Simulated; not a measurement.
With the unnamed program at the LDA level (PAW), TlBiS$_{2}$ in the trigonal phase (R-3m; Tl on 3b, Bi on 3a, S on 6c) relaxes to a = 4.053 Å, c = 21.294 Å. Tl has 6 nearest neighbours from 3.07 Å (octahedral); Bi has 6 nearest neighbours from 2.81 Å (octahedral); S has 6 nearest neighbours from 2.81 Å (octahedral). Its formation energy from the elements is -41 kJ/mol of atoms, with no fitted shifts.

Electronic character: no gap, with almost no states at the Fermi level (zero-gap or semimetallic). The screened hybrid HSE06 puts the gap at 0.44 eV (a hybrid on a coarse mesh can open a false gap in a semimetal). Gap from LDA with spin–orbit coupling: about 0.10 eV on the mesh and path.

The bulk modulus is 52.5 GPa. Bader charges are Tl +0.53, Bi +1.19, S -0.86 e.

Measured, for comparison: V (Å³/atom) 26.59 [room temperature; 295 K; as given in COD 2209681: Acta Crystallographica Section E 62, i163 (2006)] against 25.24. The calculation is for a static lattice.

A phase with this formula and space group has been measured at room temperature (as given in COD 2209681: Acta Crystallographica Section E 62, i163 (2006)). The cell was relaxed with LDA under the symmetry of its start; its stability against distortions is not shown here. The references are the lowest solids computed at this level, not always the standard phases. Scalar-relativistic: spin–orbit coupling is off unless named, which matters more the heavier the elements.

Potentials: the later of the program's two PAW sets.
